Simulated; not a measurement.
Relaxation of [water]+ (intended: bonds O1–H2, O1–H3; every atom displaced at random, sigma 0.30 A). Method: Hartree-Fock/cc-pVDZ, unrestricted.

Input:
```yaml
crystal:
  periodic: [false, false, false]
  atoms:
    - { symbol: O, position_ang: [0.3623, 0.9294, -0.0083] }
    - { symbol: H, position_ang: [-1.2312, -0.6367, -0.3951] }
    - { symbol: H, position_ang: [0.8688, -0.2926, 0.4034] }
basis:
  gaussian: { orbitals: cc-pVDZ }
hamiltonian:
  xc: hf
total_charge: 1
magnetization:
  spin_polarized: true
  initial_magnetization: 1
relax:
  f_tol: 0.004
  max_steps: 150
  escape_saddle: false
```

Output:

```
[...]
the calculation of the forces begins
reference -2054.11610489 eV, -75.4873745248 hartree; 5, 4 occupied and 19, 20 virtual orbitals, 249 factors
relax step   2: F+E_penalty+E_count = -2054.11610489 eV  Δ(F+E_penalty+E_count) = -1.263e0 eV  max|allowed force component| = 3.512e0 eV/Å  Δτ_max = 0.1931 Å  (32 SCF iters, accepted)
these checks for a lower state are left out or cut short: starts, cluster_reference, orbital_swaps, neighbouring_geometries, increment
integrals: 0.00 GiB planned
249 factors; integrals over basis functions are off by at most 9.6e-4 eV
mean field: 0.05 GiB planned
mean field -2053.86464405 eV, -75.4781335092 hartree, gradient 1.2e-5 eV, S^2 1.289505; 0 other end points of the search recorded, 0 dependent functions left out
the calculation of the forces begins
reference -2053.86464405 eV, -75.4781335092 hartree; 5, 4 occupied and 19, 20 virtual orbitals, 249 factors
relax step   3: F+E_penalty+E_count = -2053.86464405 eV  Δ(F+E_penalty+E_count) = +2.515e-1 eV  max|allowed force component| = 9.242e0 eV/Å  Δτ_max = 0.1945 Å  (39 SCF iters, rejected (line search))
these checks for a lower state are left out or cut short: starts, cluster_reference, orbital_swaps, neighbouring_geometries, increment
integrals: 0.00 GiB planned
249 factors; integrals over basis functions are off by at most 1.0e-3 eV
mean field: 0.05 GiB planned
mean field -2054.53275767 eV, -75.5026862319 hartree, gradient 1.8e-5 eV, S^2 1.452983; 0 other end points of the search recorded, 0 dependent functions left out
the calculation of the forces begins
reference -2054.53275767 eV, -75.5026862319 hartree; 5, 4 occupied and 19, 20 virtual orbitals, 249 factors
relax step   4: F+E_penalty+E_count = -2054.53275767 eV  Δ(F+E_penalty+E_count) = -4.167e-1 eV  max|allowed force component| = 2.357e0 eV/Å  Δτ_max = 0.0934 Å  (33 SCF iters, accepted)
these checks for a lower state are left out or cut short: starts, cluster_reference, orbital_swaps, neighbouring_geometries, increment
integrals: 0.00 GiB planned
249 factors; integrals over basis functions are off by at most 1.1e-3 eV
mean field: 0.05 GiB planned
mean field -2054.94914801 eV, -75.5179882949 hartree, gradient 1.1e-5 eV, S^2 1.212898; 0 other end points of the search recorded, 0 dependent functions left out
the calculation of the forces begins
reference -2054.94914801 eV, -75.5179882949 hartree; 5, 4 occupied and 19, 20 virtual orbitals, 249 factors
relax step   5: F+E_penalty+E_count = -2054.94914801 eV  Δ(F+E_penalty+E_count) = -4.164e-1 eV  max|allowed force component| = 2.233e0 eV/Å  Δτ_max = 0.0974 Å  (39 SCF iters, accepted)
these checks for a lower state are left out or cut short: starts, cluster_reference, orbital_swaps, neighbouring_geometries, increment
integrals: 0.00 GiB planned
250 factors; integrals over basis functions are off by at most 1.1e-3 eV
mean field: 0.05 GiB planned
mean field evaluation 224: about -2055.9948 eV, gradient 6.2e-5 eV
mean field -2055.99476268 eV, -75.5564139253 hartree, gradient 6.2e-5 eV, S^2 0.819463; 0 other end points of the search recorded, 0 dependent functions left out
the calculation of the forces begins
reference -2055.99476268 eV, -75.5564139253 hartree; 5, 4 occupied and 19, 20 virtual orbitals, 250 factors
relax step   6: F+E_penalty+E_count = -2055.99476268 eV  Δ(F+E_penalty+E_count) = -1.046e0 eV  max|allowed force component| = 4.839e0 eV/Å  Δτ_max = 0.1471 Å  (39 SCF iters, accepted)
these checks for a lower state are left out or cut short: starts, cluster_reference, orbital_swaps, neighbouring_geometries, increment
integrals: 0.00 GiB planned
251 factors; integrals over basis functions are off by at most 1.2e-3 eV
mean field: 0.05 GiB planned
mean field -2057.80185396 eV, -75.6228233047 hartree, gradient 8.5e-6 eV, S^2 0.758223; 0 other end points of the search recorded, 0 dependent functions left out
the calculation of the forces begins
reference -2057.80185396 eV, -75.6228233047 hartree; 5, 4 occupied and 19, 20 virtual orbitals, 251 factors
relax step   7: F+E_penalty+E_count = -2057.80185396 eV  Δ(F+E_penalty+E_count) = -1.807e0 eV  max|allowed force component| = 3.772e0 eV/Å  Δτ_max = 0.1950 Å  (31 SCF iters, accepted)
these checks for a lower state are left out or cut short: starts, cluster_reference, orbital_swaps, neighbouring_geometries, increment
integrals: 0.00 GiB planned
249 factors; integrals over basis functions are off by at most 1.0e-3 eV
mean field: 0.05 GiB planned
mean field -2056.76479959 eV, -75.5847122596 hartree, gradient 1.5e-5 eV, S^2 0.755445; 0 other end points of the search recorded, 0 dependent functions left out
the calculation of the forces begins
reference -2056.76479959 eV, -75.5847122596 hartree; 5, 4 occupied and 19, 20 virtual orbitals, 249 factors
relax step   8: F+E_penalty+E_count = -2056.76479959 eV  Δ(F+E_penalty+E_count) = +1.037e0 eV  max|allowed force component| = 1.334e1 eV/Å  Δτ_max = 0.1951 Å  (29 SCF iters, rejected (line search))
these checks for a lower state are left out or cut short: starts, cluster_reference, orbital_swaps, neighbouring_geometries, increment
integrals: 0.00 GiB planned
251 factors; integrals over basis functions are off by at most 1.2e-3 eV
mean field: 0.05 GiB planned
mean field -2058.10174397 eV, -75.6338440595 hartree, gradient 5.5e-6 eV, S^2 0.756784; 0 other end points of the search recorded, 0 dependent functions left out
the calculation of the forces begins
reference -2058.10174397 eV, -75.6338440595 hartree; 5, 4 occupied and 19, 20 virtual orbitals, 251 factors
relax step   9: F+E_penalty+E_count = -2058.10174397 eV  Δ(F+E_penalty+E_count) = -2.999e-1 eV  max|allowed force component| = 4.309e-1 eV/Å  Δτ_max = 0.0812 Å  (33 SCF iters, accepted)
these checks for a lower state are left out or cut short: starts, cluster_reference, orbital_swaps, neighbouring_geometries, increment
integrals: 0.00 GiB planned
251 factors; integrals over basis functions are off by at most 1.2e-3 eV
mean field: 0.05 GiB planned
mean field -2058.11235727 eV, -75.6342340912 hartree, gradient 1.9e-5 eV, S^2 0.756607; 0 other end points of the search recorded, 0 dependent functions left out
the calculation of the forces begins
reference -2058.11235727 eV, -75.6342340912 hartree; 5, 4 occupied and 19, 20 virtual orbitals, 251 factors
relax step  10: F+E_penalty+E_count = -2058.11235727 eV  Δ(F+E_penalty+E_count) = -1.061e-2 eV  max|allowed force component| = 1.299e-1 eV/Å  Δτ_max = 0.0206 Å  (25 SCF iters, accepted)
these checks for a lower state are left out or cut short: starts, cluster_reference, orbital_swaps, neighbouring_geometries, increment
integrals: 0.00 GiB planned
251 factors; integrals over basis functions are off by at most 1.2e-3 eV
mean field: 0.05 GiB planned
mean field evaluation 256: about -2058.1129 eV, gradient 2.7e-5 eV
mean field -2058.11293940 eV, -75.6342554837 hartree, gradient 2.6e-5 eV, S^2 0.756623; 0 other end points of the search recorded, 0 dependent functions left out
the calculation of the forces begins
reference -2058.11293940 eV, -75.6342554837 hartree; 5, 4 occupied and 19, 20 virtual orbitals, 251 factors
relax step  11: F+E_penalty+E_count = -2058.11293940 eV  Δ(F+E_penalty+E_count) = -5.821e-4 eV  max|allowed force component| = 6.128e-3 eV/Å  Δτ_max = 0.0052 Å  (25 SCF iters, accepted)
these checks for a lower state are left out or cut short: starts, cluster_reference, orbital_swaps, neighbouring_geometries, increment
integrals: 0.00 GiB planned
251 factors; integrals over basis functions are off by at most 1.2e-3 eV
mean field: 0.05 GiB planned
mean field -2058.11294019 eV, -75.6342555131 hartree, gradient 1.5e-5 eV, S^2 0.756622; 0 other end points of the search recorded, 0 dependent functions left out
the calculation of the forces begins
reference -2058.11294019 eV, -75.6342555131 hartree; 5, 4 occupied and 19, 20 virtual orbitals, 251 factors
relax step  12: F+E_penalty+E_count = -2058.11294019 eV  Δ(F+E_penalty+E_count) = -7.986e-7 eV  max|allowed force component| = 6.572e-5 eV/Å  Δτ_max = 0.0002 Å  (19 SCF iters, accepted)
integrals: 0.00 GiB planned
251 factors; integrals over basis functions are off by at most 1.2e-3 eV
mean field: 0.05 GiB planned
mean field -2058.11294019 eV, -75.6342555131 hartree, gradient 1.5e-5 eV, S^2 0.756622; 1 other end points of the search recorded, 0 dependent functions left out
the calculation of the forces begins
reference -2058.11294019 eV, -75.6342555131 hartree; 5, 4 occupied and 19, 20 virtual orbitals, 251 factors
Total energy: -2058.11294019 eV, -75.6342555131 hartree
Atom 0 at    -0.013287     0.369868    -0.067500 Å, force     0.000066     0.000063     0.000016 eV/Å
Atom 1 at    -0.742994    -0.265071    -0.258431 Å, force    -0.000016    -0.000055     0.000003 eV/Å
Atom 2 at     0.756180    -0.104696     0.325930 Å, force    -0.000050    -0.000007    -0.000019 eV/Å
Dipole moment:     0.016395    -0.457505     0.083501 e Å
```

Vibrations at the relaxed geometry, end of the output:

```
reference -2058.11290902 eV, -75.6342543674 hartree; 5, 4 occupied and 19, 20 virtual orbitals, 250 factors
these checks for a lower state are left out or cut short: stability, starts, cluster_reference, orbital_swaps, neighbouring_geometries, increment
integrals: 0.00 GiB planned
250 factors; integrals over basis functions are off by at most 2.2e-4 eV
mean field: 0.05 GiB planned
mean field -2058.11290909 eV, -75.6342543700 hartree, gradient 5.1e-6 eV, S^2 0.756634; 0 other end points of the search recorded, 0 dependent functions left out
the calculation of the forces begins
reference -2058.11290909 eV, -75.6342543700 hartree; 5, 4 occupied and 19, 20 virtual orbitals, 250 factors
Total energy: -2058.11294286 eV, -75.6342556110 hartree
Atom 0 at    -0.013287     0.369868    -0.067500 Å, force    -0.000001     0.000039    -0.000007 eV/Å
Atom 1 at    -0.742994    -0.265071    -0.258431 Å, force     0.000020    -0.000017     0.000011 eV/Å
Atom 2 at     0.756180    -0.104696     0.325930 Å, force    -0.000018    -0.000021    -0.000004 eV/Å
Dipole moment:     0.016395    -0.457505     0.083500 e Å
Vibrations: 1530.85 3635.58 3694.06 cm⁻¹, zero-point energy 0.549280 eV
```

Outcome: the intended bonds are there; minimum. <S²> = 0.76. Bonds are judged by distance (1.2 times the sum of covalent radii, 1.32 for bridging hydrogen, 1.5 where pieces are held stiffly; atoms across a flat four-ring of two O, N, S or halogen bridges, and doubly bridged s-block atoms, are not joined).
